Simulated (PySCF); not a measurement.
**Predicted spectroscopic data**

In vacuum, averaged over atoms made equivalent by symmetry, fast rotation or ring inversion, non-relativistic Hamiltonian, a single conformation. PBE0-D3(BJ)/def2-SVP geometry; σ from GIAO-PBE0/pcSseg-1; J: B3LYP/pcJ-1; PySCF 2.14.

Chemical shifts δ = σref − σ; TMS for ¹H (σ = 31.27 ppm) and ¹³C (σ = 184.41 ppm), all at this level. Multiplet labels drop J under 1 Hz and among equivalent protons, and merge close values. Unscaled 3J(H,H) run several per cent high. Where no couplings were computed, multiplicities follow the n + 1 count of equivalent neighbours, and m marks all less simple cases (inequivalent or close neighbours, rings, F or P nearby). Couplings to H on boron are left out. Carbons bonded to boron are broad in practice. Shifts are as computed. Against solution values, carbons near 30 ppm lie about +2 ppm off and those near 130 ppm about +5 ppm. Of 1211 compounds with measured shifts, 218 miss one by over three times the rms of a fit or turn the order of signals round; such compounds aren't used in these exercises.

Compound 1 (C$_{3}$H$_{3}$N$_{3}$). ¹H NMR (600 MHz, computed): δ 9.27 (s, 3H). ¹³C{¹H} NMR (computed): δ 173.0 (CH). Structure: `n1cncnc1`.

Compound 2 (C$_{5}$H$_{10}$B$_{2}$Cl$_{2}$). ¹H NMR (600 MHz, computed): δ 7.55 (br, 1H), 3.11 (m, 1H), 2.25 (m, 1H), 2.20 (m, 1H), 1.84 (m, 1H), 1.78 (m, 1H), 1.69 (m, 1H), 1.45 (m, 1H), 1.33 (m, 1H), 0.70 (m, 1H). ¹³C{¹H} NMR (computed): δ 58.3, 32.2, 27.8, 27.8, 24.6. Structure: SMILES ClB(Cl)[C@@H]1BCCCC1.

Wall times: B3LYP/pcJ-1 indirect spin-spin coupling (9 atoms), 26 s; PBE0/pcSseg-1 NMR shielding (2 runs, 9 to 19 atoms), 7 to 81 s each. They ran on one thread of Arm Neoverse N1 or Arm Neoverse V1. The times give a sense of scale, and aren't a controlled comparison. The hosts were shared with other jobs, which can slow a run.
